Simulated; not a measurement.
Results of PBE (PAW) for hcp Y.

Run with plane-wave cutoff 520 eV, 24×24×12 k mesh (along the axes of the cell as run), Fermi–Dirac smearing of 0.025 eV (chosen automatically), scalar-relativistic PAW data made under PBE.

Computed at the level's own relaxed cell.

Hill averages of the elastic tensor: K = 41.0 GPa, G = 26.5 GPa. Volume 32.881 Å³/atom, mean atomic mass 88.906 u.

Q: Work out the density, the sound velocities of a polycrystal and the elastic Debye temperature, and Pugh's ratio at this level.

A: ρ = 1.66054 × 88.906/32.881 = 4.490 g/cm³. v_l = √[(K + 4G/3)/ρ] = 4.123 km/s and v_t = √(G/ρ) = 2.429 km/s. The mean follows from 3/v_m³ = 1/v_l³ + 2/v_t³: v_m = 2.692 km/s. Θ_D = (ħ/k_B) v_m (6π²/V)^(1/3) = 76.38 K Å s/km × 2.692 × 1.2167 Å⁻¹ = 250 K, counting all atoms of the cell. K/G = 1.55, to be set beside Pugh's rough bound of 1.75 between brittle and ductile metals.
